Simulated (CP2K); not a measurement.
# BNH6 (SMILES [BH3-][NH3+]) at PBE/def2-TZVP

Aim: the energy change on altering one bond length of BNH6 at PBE/def2-TZVP, from 2 runs. 

The calculation is run with CP2K 2026.2.

1 further run of the same task is left out (set aside as unsound or not needed).

### 1 The structure to begin with

BNH6 has 8 atoms, charge 0, and is taken as a singlet. SMILES: `[BH3-][NH3+]`. The shape is that of a PBE0-D4/def2-TZVP optimisation.

Bond lengths: B1–N2 1.639 Å, B1–H3 1.212 Å, B1–H4 1.212 Å, B1–H5 1.212 Å, N2–H6 1.015 Å, N2–H7 1.015 Å, N2–H8 1.015 Å. Some angles: B1–N2–H6 110.9°, B1–N2–H7 110.9°, B1–N2–H8 110.9°, N2–B1–H3 105.3°, N2–B1–H4 105.3°, N2–B1–H5 105.3°, H6–N2–H7 108.0°, H6–N2–H8 108.0°, H7–N2–H8 108.0°, H3–B1–H4 113.3°.

### 2 The energy at PBE/def2-TZVP

The input, job.inp:

```
&GLOBAL
 PROJECT_NAME job
 RUN_TYPE ENERGY
 PRINT_LEVEL MEDIUM
&END

&FORCE_EVAL
 METHOD QUICKSTEP
 &DFT
  BASIS_SET_FILE_NAME ./def2_tzvp.basis
  POTENTIAL_FILE_NAME POTENTIAL
  # Quickstep
  &QS
   METHOD GAPW
   EPS_DEFAULT 1.0E-10
  &END
  # plane-wave cutoff in Ry
  &MGRID
   CUTOFF 280
   REL_CUTOFF 50
   NGRIDS 4
  &END
  &POISSON
   PERIODIC NONE
   POISSON_SOLVER MULTIPOLE
  &END
  # self-consistent field
  &SCF
   SCF_GUESS ATOMIC
   EPS_SCF 1.0E-06
   MAX_SCF 50
   &OT
    MINIMIZER DIIS
    PRECONDITIONER FULL_ALL
   &END
   &OUTER_SCF
    EPS_SCF 1.0E-06
    MAX_SCF 8
   &END
  &END
  &XC
   &XC_FUNCTIONAL
    &GGA_X_PBE
    &END
    &GGA_C_PBE
    &END
   &END
  &END
  # extra output
  &PRINT
   &MOMENTS
    PERIODIC F
    REFERENCE COM
    MAX_MOMENT 1
   &END
   &MO_CUBES
    NLUMO 1
    NHOMO -1
    WRITE_CUBE F
   &END
   &LOWDIN ON
   &END
   &HIRSHFELD OFF
   &END
   &MO_MOLDEN ON
    NDIGITS 8
    NLUMO 1
   &END
  &END
 &END
 &SUBSYS
  # box in angstrom
  &CELL
   ABC 9.5 9.1 9.9
   PERIODIC NONE
  &END
  &COORD
   UNIT bohr
   B     -0.3615046     0.4739433    -1.4652936
   N      0.3902284    -0.4820691     1.3827126
   H     -0.1477766    -1.3764765    -2.7986844
   H     -2.5182490     1.2277551    -1.2986198
   H      1.1421505     2.1289655    -1.9622916
   H      0.2660734     0.9580911     2.6431599
   H      2.1856572    -1.1551896     1.4273101
   H     -0.7823466    -1.8831121     1.9662600
  &END
  &TOPOLOGY
   &CENTER_COORDINATES
   &END
  &END
  &KIND B
   BASIS_SET def2-TZVP
   POTENTIAL ALL
   LEBEDEV_GRID 194
   RADIAL_GRID 100
  &END
  &KIND N
   BASIS_SET def2-TZVP
   POTENTIAL ALL
   LEBEDEV_GRID 194
   RADIAL_GRID 100
  &END
  &KIND H
   BASIS_SET def2-TZVP
   POTENTIAL ALL
   LEBEDEV_GRID 194
   RADIAL_GRID 100
  &END
 &END
&END
```

On the command line:

```
OMP_NUM_THREADS=1 cp2k.psmp -i job.inp > job.out 2>&1
```

The log of the run:

```text
CP2K| version string:                                       CP2K version 2026.2
[...]
 GLOBAL| Method name                                                        CP2K
[...]
 GLOBAL| Run type                                                         ENERGY
[...]
 DFT| Spin restricted Kohn-Sham (RKS) calculation                            RKS
 DFT| Multiplicity                                                             1
[...]
 DFT| Charge                                                                   0
[...]
 FUNCTIONAL| GGA_X_PBE:
[...]
 FUNCTIONAL| GGA_C_PBE:
[...]
 QS| Method:                                                                GAPW
[...]
 QS| Density cutoff [a.u.]:                                                140.0
[...]
 QS| Relative density cutoff [a.u.]:                                        25.0
[...]
                             - Atoms:                                          8
[...]
                             - Spherical basis functions:                     98
[...]
 Number of electrons:                                                         18
[...]
     1 OT DIIS     0.15E+00    1.6     0.20171194       -77.9430330828 -7.79E+01
[...]
    42 OT DIIS     0.15E+00    1.7     0.00000080       -83.1175486797 -7.30E-10
  *** SCF run converged in    42 steps ***
[...]
  Overlap energy of the core charge distribution:               0.00001125859931
  Self energy of the core charge distribution:                -72.51475830520786
  Core Hamiltonian energy:                                    -10.64006290071112
  Hartree energy:                                              27.33256380417631
  Exchange-correlation energy:                                 -6.35831832151199
[...]
 WARNING : did not converge in ot_eigensolver
 number of iterations          299  exceeded maximum
 current gradient / target gradient   4.5069865864096357E-004  /    1.0000000000000001E-005
[...]
                     Mulliken Population Analysis
 #  Atom  Element  Kind  Atomic population                           Net charge
       1     B        1          5.330579                             -0.330579
       2     N        2          7.406103                             -0.406103
       3     H        3          1.031163                             -0.031163
       4     H        3          1.030863                             -0.030863
       5     H        3          1.030328                             -0.030328
       6     H        3          0.723321                              0.276679
       7     H        3          0.723824                              0.276176
       8     H        3          0.723820                              0.276180
 # Total charge                             18.000000                 -0.000000
[...]
  Dipole moment [Debye]
    X=  0.1319190E+01 Y= -0.1680921E+01 Z=  0.4992854E+01  Total=      5.4308698
[...]
 WARNING : did not converge in ot_eigensolver
 number of iterations          299  exceeded maximum
 current gradient / target gradient   4.5069892805819412E-004  /    1.0000000000000001E-005
[...]
 HOMO - LUMO gap [eV] :    5.571821
 ENERGY| Total FORCE_EVAL ( QS ) energy [hartree]            -83.117548679706275
[...]
```

Run time: 74 s. Hardware: 1 thread of Arm Neoverse N1, shared host; peak memory 0.49 GiB.

### 3 The distorted shape at the same level

The input, job.inp:

```
&GLOBAL
  PROJECT job
  RUN_TYPE ENERGY
  PRINT_LEVEL MEDIUM
&END

&FORCE_EVAL
  METHOD QUICKSTEP
  &DFT
    BASIS_SET_FILE_NAME ./def2_tzvp.basis
    POTENTIAL_FILE_NAME POTENTIAL
    &QS
      METHOD GAPW
      EPS_DEFAULT 1.0E-10
    &END
    &MGRID
      CUTOFF 280
      REL_CUTOFF 50
      NGRIDS 4
    &END
    &POISSON
      PERIODIC NONE
      POISSON_SOLVER MULTIPOLE
    &END
    &SCF
      SCF_GUESS ATOMIC
      EPS_SCF 1.0E-07
      MAX_SCF 80
      ADDED_MOS 5
      &DIAGONALIZATION
        ALGORITHM STANDARD
      &END
      &MIXING
        METHOD DIRECT_P_MIXING
        ALPHA 0.4
      &END
    &END
    &XC
      &XC_FUNCTIONAL
        &GGA_X_PBE
        &END
        &GGA_C_PBE
        &END
      &END
    &END
    &PRINT
      &MOMENTS
        PERIODIC F
        REFERENCE COM
        MAX_MOMENT 1
      &END
      &MO ON
        ENERGIES T
        OCCUPATION_NUMBERS T
        NDIGITS 6
        &EACH
          QS_SCF 0
        &END
        ADD_LAST NUMERIC
      &END
      &LOWDIN ON
      &END
      &HIRSHFELD OFF
      &END
    &END
  &END
  &SUBSYS
    &CELL
      ABC 9.5 9.3 10.2
      PERIODIC NONE
    &END
    &COORD
      B     -0.247846     0.740367    -0.422624
      N      0.149954     0.234467     1.084476
      H     -0.078200    -0.728400    -1.481000
      H     -1.389146     1.139267    -0.334424
      H      0.547854     1.616167    -0.685624
      H      0.084254     0.996567     1.751476
      H      1.100054    -0.121733     1.108076
      H     -0.470546    -0.506933     1.393276
    &END
    &TOPOLOGY
      &CENTER_COORDINATES
      &END
    &END
    &KIND B
      BASIS_SET def2-TZVP
      POTENTIAL ALL
      LEBEDEV_GRID 194
      RADIAL_GRID 100
    &END
    &KIND N
      BASIS_SET def2-TZVP
      POTENTIAL ALL
      LEBEDEV_GRID 194
      RADIAL_GRID 100
    &END
    &KIND H
      BASIS_SET def2-TZVP
      POTENTIAL ALL
      LEBEDEV_GRID 194
      RADIAL_GRID 100
    &END
  &END
&END
```

On the command line:

```
OMP_NUM_THREADS=1 cp2k.psmp -i job.inp -o job.out
```

The log of the run:

```text
CP2K| version string:                                       CP2K version 2026.2
[...]
 GLOBAL| Method name                                                        CP2K
[...]
 GLOBAL| Run type                                                         ENERGY
[...]
 DFT| Spin restricted Kohn-Sham (RKS) calculation                            RKS
 DFT| Multiplicity                                                             1
[...]
 DFT| Charge                                                                   0
[...]
 FUNCTIONAL| GGA_X_PBE:
[...]
 FUNCTIONAL| GGA_C_PBE:
[...]
 QS| Method:                                                                GAPW
[...]
 QS| Density cutoff [a.u.]:                                                140.0
[...]
 QS| Relative density cutoff [a.u.]:                                        25.0
[...]
                             - Atoms:                                          8
[...]
                             - Spherical basis functions:                     98
[...]
 Number of electrons:                                                         18
[...]
     1 P_Mix/Diag. 0.40E+00    1.7     0.32651463       -83.0831771641 -8.31E+01
[...]
    16 DIIS/Diag.  0.11E-06    1.7     0.00000005       -83.0613302546 -2.84E-14
  *** SCF run converged in    16 steps ***
[...]
  Overlap energy of the core charge distribution:               0.00000769744627
  Self energy of the core charge distribution:                -72.51475830520786
  Core Hamiltonian energy:                                    -10.87787817465909
  Hartree energy:                                              27.54744000636994
  Exchange-correlation energy:                                 -6.25043031474836
[...]
                     Mulliken Population Analysis
 #  Atom  Element  Kind  Atomic population                           Net charge
       1     B        1          5.294273                             -0.294273
       2     N        2          7.388279                             -0.388279
       3     H        3          1.132195                             -0.132195
       4     H        3          1.013746                             -0.013746
       5     H        3          1.012667                             -0.012667
       6     H        3          0.724902                              0.275098
       7     H        3          0.716799                              0.283201
       8     H        3          0.717140                              0.282860
 # Total charge                             18.000000                 -0.000000
[...]
  Dipole moment [Debye]
    X=  0.1210931E+01 Y= -0.5790674E+00 Z=  0.5896044E+01  Total=      6.0469007
 ENERGY| Total FORCE_EVAL ( QS ) energy [hartree]            -83.061330254615015
[...]
```

Wall time 29 s (1 thread of Arm Neoverse N1, shared host); peak memory 0.52 GiB.

### 4 Results

Level: PBE/def2-TZVP.

| quantity | value |
| --- | --- |
| first shape: total energy | -83.11755 Eh |
| first shape: dipole moment | 5.43 D |
| first shape: HOMO energy | -6.40 eV |
| first shape: LUMO energy | -0.83 eV |
| first shape: HOMO–LUMO gap | 5.57 eV |
| distorted shape: total energy | -83.06133 Eh |
| distorted shape: dipole moment | 6.05 D |
| distorted shape: HOMO energy | -5.40 eV |
| distorted shape: LUMO energy | -1.00 eV |
| distorted shape: HOMO–LUMO gap | 4.40 eV |
| energy change with the B1–H3 bond stretched from 1.212 to 1.818 Å | 1.530 eV |

**Reading.** With the B1–H3 bond stretched from 1.212 to 1.818 Å the energy rises by 1.53 eV (148 kJ/mol). The first shape isn't relaxed at this level, so the change isn't measured from a minimum.
